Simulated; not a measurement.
# Nudged elastic band run: C4H8OS

Input:

```yaml
crystal:
  periodic: [false, false, false]
  atoms:
    - { symbol: C, position_ang: [-1.915749, -1.121386, -0.310129] }
    - { symbol: C, position_ang: [-0.639602, -1.443538, -0.089383] }
    - { symbol: C, position_ang: [0.464581, -0.447389, -0.00728] }
    - { symbol: S, position_ang: [1.298616, -0.555329, 1.731985] }
    - { symbol: O, position_ang: [-0.02878, 0.843526, -0.276855] }
    - { symbol: C, position_ang: [0.974459, 1.862329, -0.467896] }
    - { symbol: H, position_ang: [-2.686559, -1.883306, -0.353102] }
    - { symbol: H, position_ang: [-2.212852, -0.089636, -0.459105] }
    - { symbol: H, position_ang: [-0.332015, -2.474935, 0.06088] }
    - { symbol: H, position_ang: [1.305039, -0.710552, -0.665068] }
    - { symbol: H, position_ang: [0.123309, -0.386679, 2.423699] }
    - { symbol: H, position_ang: [1.566569, 1.997162, 0.443346] }
    - { symbol: H, position_ang: [0.429806, 2.776076, -0.700797] }
    - { symbol: H, position_ang: [1.640376, 1.604357, -1.301595] }
basis:
  gaussian: { orbitals: "6-31G" }
hamiltonian:
  xc: pbe0
  dispersion: d4
neb:
  order_check: false
  images: 7
  f_tol: 0.05
  max_iterations: 49
  initial_path: idpp
  final_atoms:
    - { symbol: C, position_ang: [-1.86504614, -1.17742639, -0.40610048] }
    - { symbol: C, position_ang: [-0.61481095, -1.45625851, -0.03126966] }
    - { symbol: C, position_ang: [0.46572916, -0.43775809, 0.07725962] }
    - { symbol: S, position_ang: [1.11907896, -0.38555403, 1.89546861] }
    - { symbol: O, position_ang: [-0.00777845, 0.8177226, -0.3491386] }
    - { symbol: C, position_ang: [1.00243, 1.83267408, -0.52365543] }
    - { symbol: H, position_ang: [-2.61985015, -1.95433781, -0.46175848] }
    - { symbol: H, position_ang: [-2.15579498, -0.16687215, -0.66951904] }
    - { symbol: H, position_ang: [-0.31362324, -2.46597035, 0.23478817] }
    - { symbol: H, position_ang: [1.37146157, -0.74069129, -0.46708305] }
    - { symbol: H, position_ang: [-0.12218745, -0.17846305, 2.44759636] }
    - { symbol: H, position_ang: [1.74788439, 1.51898075, -1.26652954] }
    - { symbol: H, position_ang: [1.50257795, 2.04649963, 0.42736222] }
    - { symbol: H, position_ang: [0.47712732, 2.71815463, -0.87872071] }
```

Launched with:

```bash
$ dft run input.yaml --threads 1 --pin off --max-ram 2048MiB --backend cpu --events-out ev --progress --plain --runs-dir out
```

Output, in part (warnings, iteration lines, the closing report on the highest movable image, with atoms numbered from 0):

```
NEB end point (image 0): max|allowed force component| = 5.630e-3 eV/Å (the criterion of neb.relax_end_points is 1.000e-2)
NEB end point (image 8): max|allowed force component| = 1.377e-2 eV/Å (the criterion of neb.relax_end_points is 1.000e-2)
NEB iter   1: max|band force component| = 7.558e-1 eV/Å  barrier→ = 0.1572 eV  barrier← = 0.1572 eV  Δτ_max = 0.1134 Å  (241 SCF iters)
NEB iter   2: max|band force component| = 1.452e-1 eV/Å  barrier→ = 0.0863 eV  barrier← = 0.0862 eV  CI = image 4  Δτ_max = 0.0557 Å  (210 SCF iters)
NEB iter   3: max|band force component| = 1.170e-1 eV/Å  barrier→ = 0.0850 eV  barrier← = 0.0849 eV  CI = image 4  Δτ_max = 0.0260 Å  (214 SCF iters)
NEB iter   4: max|band force component| = 3.979e-2 eV/Å  barrier→ = 0.0843 eV  barrier← = 0.0842 eV  CI = image 4  Δτ_max = 0.0000 Å  (406 SCF iters)
Total energy: -17145.59364273 eV, -630.0889446696 hartree
Atom 0 at    -1.749069    -1.291479    -0.552576 Å, force     0.009966    -0.007872    -0.024571 eV/Å
Atom 1 at    -0.564147    -1.485660     0.030085 Å, force     0.010428     0.001167     0.002129 eV/Å
Atom 2 at     0.466244    -0.422537     0.190264 Å, force    -0.009810    -0.019475     0.035004 eV/Å
Atom 3 at     0.831534    -0.160857     2.072852 Å, force     0.004101    -0.000070    -0.000433 eV/Å
Atom 4 at     0.035908     0.761897    -0.430232 Å, force    -0.038740     0.009018    -0.025303 eV/Å
Atom 5 at     1.012216     1.820357    -0.562315 Å, force     0.036126     0.012759     0.004099 eV/Å
Atom 6 at    -2.468284    -2.098397    -0.643359 Å, force    -0.006250     0.004832     0.016856 eV/Å
Atom 7 at    -2.017073    -0.323913    -0.960925 Å, force    -0.000714    -0.000125     0.001910 eV/Å
Atom 8 at    -0.285674    -2.451135     0.443935 Å, force     0.000310    -0.004129    -0.006930 eV/Å
Atom 9 at     1.451640    -0.748739    -0.169905 Å, force    -0.005731     0.000414    -0.004102 eV/Å
Atom 10 at    -0.478609     0.090658     2.402356 Å, force     0.000386     0.003110    -0.004566 eV/Å
Atom 11 at     1.966030     1.541670    -0.103629 Å, force     0.010077     0.013935    -0.004729 eV/Å
Atom 12 at     0.630298     2.712236    -0.061876 Å, force    -0.005045    -0.004283     0.008789 eV/Å
Atom 13 at     1.156185     2.026597    -1.625975 Å, force    -0.005103    -0.009281     0.001844 eV/Å
Dipole moment:     0.018918     0.073655    -0.268455 e Å
```

It converged. A vibrational analysis at the climbing image gives one clearly imaginary mode, 196i cm⁻¹: a first-order saddle point. Limits of this set-up: no polarisation functions.

Final band (atoms are numbered from 1 in the order of the input):

```json
{"image": "0", "path coordinate (Å)": "0.00", "energy (eV)": "0.000", "dihedral C3–O5–C6–H12 (°)": "-63"}
{"image": "1", "path coordinate (Å)": "0.44", "energy (eV)": "0.009", "dihedral C3–O5–C6–H12 (°)": "-51"}
{"image": "2", "path coordinate (Å)": "0.88", "energy (eV)": "0.036", "dihedral C3–O5–C6–H12 (°)": "-38"}
{"image": "3", "path coordinate (Å)": "1.32", "energy (eV)": "0.069", "dihedral C3–O5–C6–H12 (°)": "-21"}
{"image": "4", "path coordinate (Å)": "1.76", "energy (eV)": "0.084", "dihedral C3–O5–C6–H12 (°)": "-2"}
{"image": "5", "path coordinate (Å)": "2.21", "energy (eV)": "0.066", "dihedral C3–O5–C6–H12 (°)": "16"}
{"image": "6", "path coordinate (Å)": "2.65", "energy (eV)": "0.033", "dihedral C3–O5–C6–H12 (°)": "33"}
{"image": "7", "path coordinate (Å)": "3.10", "energy (eV)": "0.008", "dihedral C3–O5–C6–H12 (°)": "47"}
{"image": "8", "path coordinate (Å)": "3.55", "energy (eV)": "0.000", "dihedral C3–O5–C6–H12 (°)": "59"}
```

The run took 3.3 min on 1 thread of Arm Neoverse V1, on a shared host, peak memory 0.18 GiB.
